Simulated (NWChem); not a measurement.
A series in which one site is exchanged, each optimised at PBE0/def2-SVP with NWChem, gas phase unless a solvent is named. This build's default masses of Se (78.918 u) and Br (79.917 u) are each other's, which moves their modes by up to 0.6 %.

A: C=C=CF (C3H3F; site = F)
B: C=C=CCl (C3H3Cl; site = Cl)
C: C=C=C (C3H4; site = H)
D: C(=C=C)Br (C3H3Br; site = Br)

Question: Rank them by vertical ionisation energy, ΔSCF, CAM-B3LYP/def2-SVP (eV), lowest first.

Answer: D (9.41), B (9.55), A (9.83), C (10.06)
